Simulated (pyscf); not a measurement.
Thermochemistry of product channels of H₂S + acetylene (HC≡CH) on the singlet surface, in kcal/mol, from ωB97M-D3(BJ)/def2-TZVP energies (ideal gas, 1 atm, RRHO with modes under 100 cm⁻¹ raised to 100, one conformer, R ln 2 for rigid chiral ones). Structures and frequencies: ωB97X-D3(BJ)/def2-SVP in PySCF.

```
products                    ΔE  ΔH(298 K)  ΔG(600 K)  ΔG(900 K)
-----------------------  -----  ---------  ---------  ---------
H₂C=CH–SH                -36.9      -32.9      -13.5       -3.6
HC≡C–SH + hydrogen (H₂)  +14.9      +12.2      +13.6      +13.8
```

The channel to H₂C=CH–SH turns unfavourable between 298 and 1200 K (ΔG from -23.4 kcal/mol to +6.1 kcal/mol).

These are energies of the channels, which say nothing of barriers.
